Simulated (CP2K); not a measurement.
# IPEA1-xTB run of CH6BS− (SMILES [BH3-]SC), part 2 of 2

CP2K 2026.2. The steps go on from the part before.

## Step 3: Doublet neutral CH6BS, same level

Contents of molecule.pdb:

```
HETATM    1 B    MOL A   1      -0.619   0.654  -1.106  1.00  0.00           B
HETATM    2 S    MOL A   1       1.109   0.563  -0.204  1.00  0.00           S
HETATM    3 C    MOL A   1       0.646  -0.630   1.088  1.00  0.00           C
HETATM    4 H    MOL A   1      -0.879  -0.467  -1.485  1.00  0.00           H
HETATM    5 H    MOL A   1      -0.491   1.422  -2.024  1.00  0.00           H
HETATM    6 H    MOL A   1      -1.423   1.049  -0.291  1.00  0.00           H
HETATM    7 H    MOL A   1      -0.178  -0.222   1.673  1.00  0.00           H
HETATM    8 H    MOL A   1       0.328  -1.561   0.620  1.00  0.00           H
HETATM    9 H    MOL A   1       1.507  -0.809   1.729  1.00  0.00           H
END
```

Contents of gas.inp:

```
&GLOBAL
 PROJECT_NAME gas
 RUN_TYPE ENERGY_FORCE
 PRINT_LEVEL MEDIUM
&END

&FORCE_EVAL
 METHOD QS
 &DFT
  CHARGE 0
  MULTIPLICITY 2
  UNRESTRICTED_KOHN_SHAM T
  ! Quickstep
  &QS
   METHOD XTB
   EPS_DEFAULT 1.0E-10
   &XTB
    GFN_TYPE TBLITE
    &TBLITE
     METHOD IPEA1
    &END
    CHECK_ATOMIC_CHARGES F
   &END
  &END
  &POISSON
   PERIODIC NONE
   POISSON_SOLVER ANALYTIC
  &END
  &SCF
   SCF_GUESS ATOMIC
   EPS_SCF 1.0E-07
   MAX_SCF 150
   ADDED_MOS 4
   &DIAGONALIZATION
    ALGORITHM STANDARD
   &END
   &MIXING
    METHOD DIRECT_P_MIXING
    ALPHA 0.4
   &END
   &SMEAR ON
    METHOD FERMI_DIRAC
    ELECTRONIC_TEMPERATURE [K] 300
   &END
  &END
  &PRINT
   &MOMENTS
    PERIODIC F
    REFERENCE COM
    MAX_MOMENT 1
   &END
   &MO ON
    ENERGIES T
    OCCUPATION_NUMBERS T
    NDIGITS 6
    &EACH
     QS_SCF 0
    &END
    ADD_LAST NUMERIC
   &END
   &HIRSHFELD OFF
   &END
  &END
 &END
 ! structure
 &SUBSYS
  &CELL
   ABC [angstrom] 18.9 19 19.8
   PERIODIC NONE
  &END
  &TOPOLOGY
   COORD_FILE_NAME molecule.pdb
   COORD_FILE_FORMAT PDB
   CONN_FILE_FORMAT OFF
   &CENTER_COORDINATES
   &END
  &END
 &END
 ! extra output
 &PRINT
  &FORCES ON
  &END
 &END
&END
```

Run with:

```console
$ OMP_NUM_THREADS=1 cp2k.psmp -i gas.inp -o gas.out
```

Output:

```text
CP2K| version string:                                       CP2K version 2026.2
 CP2K| Input file name                                                   gas.inp

 GLOBAL| Basis set file name                                           BASIS_SET
 GLOBAL| Potential file name                                           POTENTIAL
 GLOBAL| Coordinate file name                                       molecule.pdb
 GLOBAL| Method name                                                        CP2K
 GLOBAL| Project name                                                        gas
 GLOBAL| Run type                                                   ENERGY_FORCE
 GLOBAL| FFT library                                                       FFTW3
 GLOBAL| Diagonalization library                                       ScaLAPACK
 GLOBAL| Global print level                                               MEDIUM
 GLOBAL| Total number of message passing processes                             1
 GLOBAL| Number of threads for this process                                    1
 GLOBAL| CPU model name                          AMD EPYC 9R45 96-Core Processor

 CELL| Volume [angstrom^3]:                                          7110.180000
 CELL| Vector a [angstrom]:      18.900     0.000     0.000   |a| =    18.900000
 CELL| Vector b [angstrom]:       0.000    19.000     0.000   |b| =    19.000000
 CELL| Vector c [angstrom]:       0.000     0.000    19.800   |c| =    19.800000
 CELL| Angle (b,c), alpha [degree]:                                    90.000000
 CELL| Angle (a,c), beta  [degree]:                                    90.000000
 CELL| Angle (a,b), gamma [degree]:                                    90.000000
 CELL| Numerically orthorhombic:                                             YES
 CELL| Periodicity                                                          NONE

                  #####   #####        #     #   #     #       #
                 #     # #     #      #    ##### #     #   # #####  ####
                 #     # #           #       #   ###   #       #   #    #
                 #     #  #####     #        #   #  #  #   #   #   ######
                 #   # #       #   #         #   #   # #   #   #   #
                 #    #  #     #  #          #   #  #  # # #   #    #   #
                  #### #  #####  #           #   ###   ##  #   #     ###

                                   IPEA1-xTB
                                 Version 0.0

 xTB| Parameter file                                             xTB1_parameters
 xTB| Basis expansion STO-NG                                                   6
 xTB| Basis expansion STO-NG for Hydrogen                                      4
 xTB| Repulsive pair potential accuracy                               0.1000E-09
 xTB| Repulsive enhancement factor                                      0.000000
 xTB| Halogen interaction potential                                            T
 xTB| Halogen interaction potential cutoff radius                         20.000
 xTB| Nonbonded interactions                                                   F
 xTB| vdW potential type:                                              DFTD3(BJ)
 xTB| D3 Dispersion: Parameter                                         dftd3.dat
 xTB| Huckel constants ks kp kd                        1.850     2.250     2.000
 xTB| Huckel constants ksp k2sh                                  2.080     2.850
 xTB| Mataga-Nishimoto exponent                                            2.000
 xTB| Repulsion potential exponent                                         1.500
 xTB| Coordination number scaling kcn(s) kcn(p) kc     0.006    -0.003    -0.005
 xTB| Electronegativity scaling                                           -0.007
 xTB| Halogen potential scaling kxr kx2                          1.300     0.440
 xTB| SCC mixer:                                                       AUTO
 xTB| tblite accuracy:                                                 1.000E+00
 xTB| tblite SCC mixer damping:                                            0.400
 xTB| tblite SCC mixer iterations:                                           250
 xTB| tblite SCC mixer memory:                                               250
 xTB| tblite SCC mixer solver:                                         GVD
 xTB| tblite SCC mixer omega0:                                         1.000E-02
 xTB| tblite SCC mixer min weight:                                     1.000E+00
 xTB| tblite SCC mixer max weight:                                     1.000E+05
 xTB| tblite SCC mixer weight factor:                                  1.000E-02

 ATOMIC KIND INFORMATION

  1. Atomic kind: B                                     Number of atoms:       1

     Orbital Basis Set                                                 B _STO-9G

       Number of orbital shell sets:                                           3
       Number of orbital shells:                                               3
       Number of primitive Cartesian functions:                               21
       Number of Cartesian basis functions:                                    5
       Number of spherical basis functions:                                    5
       Norm type:                                                              3

     AE Potential information for                                          Boron
       Gaussian exponent of the core charge distribution:               2.974420
       Electronic configuration (s p d ...):                       2   1   0   0

  2. Atomic kind: S                                     Number of atoms:       1

[... 117 lines left out ...]
 Number of orbital functions:                                                 31
 Number of independent orbital functions:                                     31

 SCF WAVEFUNCTION OPTIMIZATION

  Step     Update method      Time    Convergence         Total energy    Change
  ------------------------------------------------------------------------------
     1 TBLite/Diag 0.40E+00    0.0     0.22599147       -11.0897423415 -1.11E+01
     2 TBLite/Diag 0.40E+00    0.0     0.25614713       -11.1188813659 -2.91E-02
     3 TBLite/Diag 0.40E+00    0.0     0.05820791       -11.1386464695 -1.98E-02
     4 TBLite/Diag 0.40E+00    0.0     0.00491408       -11.1388832681 -2.37E-04
     5 TBLite/Diag 0.40E+00    0.0     0.00407022       -11.1389838053 -1.01E-04
     6 TBLite/Diag 0.40E+00    0.0     0.00147782       -11.1390073176 -2.35E-05
     7 TBLite/Diag 0.40E+00    0.0     0.00065961       -11.1390082326 -9.15E-07
     8 TBLite/Diag 0.40E+00    0.0     0.00049234       -11.1390084434 -2.11E-07
     9 TBLite/Diag 0.40E+00    0.0     0.00018354       -11.1390085248 -8.14E-08
    10 TBLite/Diag 0.40E+00    0.0     0.00000584       -11.1390085248  9.17E-11
    11 TBLite/Diag 0.40E+00    0.0     0.00001482       -11.1390085251 -3.80E-10
    12 TBLite/Diag 0.40E+00    0.0     0.00000282       -11.1390085252 -2.06E-11
    13 TBLite/Diag 0.40E+00    0.0     0.00000021       -11.1390085252 -6.45E-13
    14 TBLite/Diag 0.40E+00    0.0     0.00000012       -11.1390085252 -3.91E-14
    15 TBLite/Diag 0.40E+00    0.0     0.00000003       -11.1390085252  5.33E-15

  *** SCF run converged in    15 steps ***

  Core Hamiltonian energy:                                    -11.28418772714742
  Repulsive potential energy:                                   0.14070409920870
  Electrostatic energy:                                         0.01232008190109
  Self-consistent dispersion energy:                            0.00000000000000
  Non-self consistent dispersion energy:                       -0.00239618790295
  Correction for halogen bonding:                               0.00000000000000
  Electronic entropic energy:                                  -0.00000077499710
  Fermi energy:                                                -0.44552520268481

  Total energy:                                               -11.13900852515620
  Total energy (extrapolated to T->0):                        -11.13900813765765

 MULLIKEN POPULATION ANALYSIS

 # Atom  Element  Kind  Atomic population (alpha,beta)   Net charge  Spin moment
      1   B          1           1.611836     1.588752    -0.200588     0.023084
      2   S          2           3.341318     2.548311     0.110371     0.793007
      3   C          3           1.994570     2.023048    -0.017618    -0.028478
[... 5 lines of this table left out ...]
      9   H          4           0.469778     0.470028     0.060194    -0.000250
 # Total charge and spin         9.999964     9.000036    -0.000000

 TB_DIPOLE| Dipole type                                             non-periodic
 TB_DIPOLE| Ref. Point [Bohr]      18.87892795      18.60981721      18.82554677
 TB_DIPOLE| Moment [a.u.]           0.77031277      -0.61754818       1.12941226
 TB_DIPOLE| Moment [Debye]          1.95793957      -1.56965075       2.87067936
 TB_DIPOLE| Derivative [a.u.]       0.00000000       0.00000000       0.00000000

 MO| ALPHA EIGENVALUES AND OCCUPATION NUMBERS
 MO|
 MO|  Index      Eigenvalue [a.u.]        Eigenvalue [eV]             Occupation
 MO|      1              -0.990276             -26.946784               1.000000
 MO|      2              -0.788692             -21.461408               1.000000
 MO|      3              -0.648726             -17.652721               1.000000
[... 27 lines of this table left out ...]
 MO|     31               9.558551             260.101414               0.000000
 MO| Sum:                                                               9.999964
 MO| E(Fermi):           -0.445525 a.u.        -12.123357 eV

 MO| BETA EIGENVALUES AND OCCUPATION NUMBERS
 MO|
 MO|  Index      Eigenvalue [a.u.]        Eigenvalue [eV]             Occupation
 MO|      1              -0.966059             -26.287808               1.000000
 MO|      2              -0.786473             -21.401011               1.000000
 MO|      3              -0.641509             -17.456336               1.000000
[... 9 lines of this table left out ...]
 MO|     13              -0.183707              -4.998914               0.000000
 MO| Sum:                                                               9.000036
 MO| E(Fermi):           -0.445525 a.u.        -12.123357 eV

 ENERGY| Total FORCE_EVAL ( QS ) energy [hartree]            -11.139008525156203

 FORCES| Atomic forces [hartree/bohr]
 FORCES|   Atom     x               y               z               |f|
 FORCES|      1  1.14853858E-02  8.03415057E-03 -5.54417066E-03   1.50731380E-02
 FORCES|      2 -2.78118591E-02 -1.05475726E-02  4.76072319E-04   2.97485704E-02
 FORCES|      3  5.83941763E-03 -1.47285797E-04  3.62486284E-03   6.87459977E-03
[... 6 lines of this table left out ...]
 FORCES| Sum    -2.03694483E-16 -3.98986399E-17  1.92120625E-16
 FORCES| Total atomic force                                       2.82831537E-16

 MEMORY| Estimated peak process memory [MiB]                                 193

 -------------------------------------------------------------------------------
 ----                             MULTIGRID INFO                            ----
 -------------------------------------------------------------------------------
 total grid count     :          4830              cutoff [a.u.]            1.00

 -------------------------------------------------------------------------------
 -                                                                             -
 -                                T I M I N G                                  -
 -                                                                             -
 -------------------------------------------------------------------------------
 SUBROUTINE                       CALLS  ASD         SELF TIME        TOTAL TIME
                                MAXIMUM       AVERAGE  MAXIMUM  AVERAGE  MAXIMUM
 CP2K                                 1  1.0    0.004    0.004    0.054    0.054
 qs_forces                            1  2.0    0.000    0.000    0.041    0.041
 qs_energies                          1  3.0    0.000    0.000    0.037    0.037
 scf_env_do_scf                       1  4.0    0.000    0.000    0.032    0.032
 scf_env_do_scf_inner_loop           15  5.0    0.001    0.001    0.032    0.032
 qs_scf_new_mos                      15  6.0    0.000    0.000    0.029    0.029
 cp_dbcsr_plus_fm_fm_t               34  7.9    0.000    0.000    0.017    0.017
 calculate_dm_sparse                 32  7.0    0.000    0.000    0.016    0.016
 dbcsr_multiply_generic              34  8.9    0.001    0.001    0.013    0.013
 qs_init_subsys                       1  2.0    0.002    0.002    0.008    0.008
 make_m2s                            68  9.9    0.000    0.000    0.008    0.008
 copy_dbcsr_to_fm                    60  7.4    0.000    0.000    0.006    0.006
 eigensolver                         31  7.0    0.001    0.001    0.006    0.006
 dbcsr_complete_redistribute        127  9.2    0.003    0.003    0.006    0.006
 qs_diis_b_step                      14  7.0    0.000    0.000    0.004    0.004
 -------------------------------------------------------------------------------

 -------------------------------------------------------------------------------
```

Run time: 0.86 s. Hardware: 1 thread of AMD EPYC 9R45 (Zen 5), shared host; peak memory 0.19 GiB.

## Step 4: Summary of results

What follows sums up all 2 parts.

At IPEA1-xTB:

| quantity | value |
| --- | --- |
| singlet CH6BS−: total energy | -11.47064 Eh |
| singlet CH6BS−: HOMO energy | -6.18 eV |
| singlet CH6BS−: LUMO energy | -2.10 eV |
| singlet CH6BS−: HOMO–LUMO gap | 4.07 eV |
| singlet CH6BS−: largest force on an atom | 0.287 eV/Å |
| doublet neutral CH6BS: total energy | -11.13901 Eh |
| doublet neutral CH6BS: dipole moment (from atomic charges alone) | 3.81 D |
| doublet neutral CH6BS: HOMO energy (highest over α and β) | -12.39 eV |
| doublet neutral CH6BS: LUMO energy (lowest over α and β) | -11.86 eV |
| doublet neutral CH6BS: largest force on an atom | 1.530 eV/Å |
| vertical detachment energy (to the doublet neutral) | 9.024 eV |

**Reading.** Removing an electron at fixed nuclei costs 9.02 eV (871 kJ/mol). The largest force (singlet CH6BS−) is 0.29 eV/Å: the shape isn't a stationary point for this species at this level. xTB total energies overstate such differences by several eV unless an empirical shift is taken off; none is applied here. The dipole (doublet neutral CH6BS) comes from point charges on the atoms alone, without atomic dipoles, so it is partial.
